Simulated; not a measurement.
Input file:

```yaml
crystal:
  periodic: [false, false, false]
  atoms:
    - {symbol: O, position_ang: [-0.990923, -0.231644, 0.000000]}
    - {symbol: H, position_ang: [-1.240232, 0.694932, 0.000000]}
    - {symbol: H, position_ang: [0.158077, -0.231644, 0.000000]}
    - {symbol: Si, position_ang: [2.073077, -0.231644, 0.000000]}
basis:
  gaussian: {orbitals: cc-pVDZ}
magnetization: {spin_polarized: false, initial_magnetization: 2}
correlation: {method: bccd_t, electrons: all}
```

```sh
$ dft run in.yaml --threads 1 --pin off --events-out ev --progress --plain --max-ram 2393MiB
```

(1) Roughly how long does this take on 1 thread of Arm Neoverse V1, shared host, and how much host memory?

```
401 factors; integrals over basis functions are off by at most 1.6e-3 eV
mean field evaluation 1: about -9924.4126 eV, gradient 3.4e1 eV
mean field evaluation 2: about -9924.4289 eV, gradient 3.4e1 eV
mean field evaluation 4: about -9927.3923 eV, gradient 2.2e0 eV
mean field evaluation 8: about -9927.4514 eV, gradient 1.6e-1 eV
mean field evaluation 16: about -9924.4127 eV, gradient 3.4e1 eV
mean field evaluation 32: about -9927.4523 eV, gradient 1.5e-4 eV
mean field evaluation 64: about -9927.3671 eV, gradient 5.3e-1 eV
mean field evaluation 96: about -9927.4223 eV, gradient 2.5e-2 eV
mean field evaluation 128: about -9927.4519 eV, gradient 2.0e-2 eV
mean field evaluation 160: about -9927.4140 eV, gradient 1.6e0 eV
...
mean field evaluation 800: about -9927.6069 eV, gradient 5.6e-2 eV
mean field evaluation 832: about -9927.5790 eV, gradient 2.2e-4 eV
determinant -9927.45226711 eV, -364.8271417476 hartree, with singles and doubles -9935.61424613 eV, -365.1270889440 hartree
determinant -9927.42232170 eV, -364.8260412741 hartree, with singles and doubles -9935.57847572 eV, -365.1257744058 hartree
determinant -9927.29041589 eV, -364.8211938248 hartree, with singles and doubles -9935.47944798 eV, -365.1221352033 hartree
determinant -9924.12188655 eV, -364.7047525192 hartree, with singles and doubles -9931.67330256 eV, -364.9822619392 hartree
determinant -9924.11580987 eV, -364.7045292056 hartree, with singles and doubles -9931.66685757 eV, -364.9820250900 hartree
determinant -9927.45226711 eV, -364.8271417476 hartree, with singles and doubles -9935.61448926 eV, -365.1270978789 hartree
determinant -9927.42232170 eV, -364.8260412741 hartree, with singles and doubles -9935.57853261 eV, -365.1257764963 hartree
determinant -9927.29041589 eV, -364.8211938248 hartree, with singles and doubles -9935.47852781 eV, -365.1221013876 hartree
reference -9927.45226711 eV, -364.8271417476 hartree; 13, 11 occupied and 29, 31 virtual orbitals, 401 factors
second order -7.38103121 eV of doubles, -0.07604546 eV of singles
cycle   1  -8.15636560 eV  change    5.9e-3 eV  update   6.7e-3
cycle   2  -8.15663359 eV  change   -2.7e-4 eV  update   2.6e-3
cycle   3  -8.15568286 eV  change    9.5e-4 eV  update   1.4e-3
cycle   4  -8.15484678 eV  change    8.4e-4 eV  update   5.6e-4
cycle   5  -8.15504929 eV  change   -2.0e-4 eV  update   3.0e-4
cycle   6  -8.15522081 eV  change   -1.7e-4 eV  update   1.3e-4
cycle   7  -8.15520932 eV  change    1.1e-5 eV  update   6.7e-5
cycle   8  -8.15519152 eV  change    1.8e-5 eV  update   2.6e-5
perturbative correction -0.17779896 eV, -0.0065339913 hartree
Total energy: -9935.78525760 eV, -365.1333734997 hartree
```

## Answers

(1) 17 s wall and 0.18 GiB.
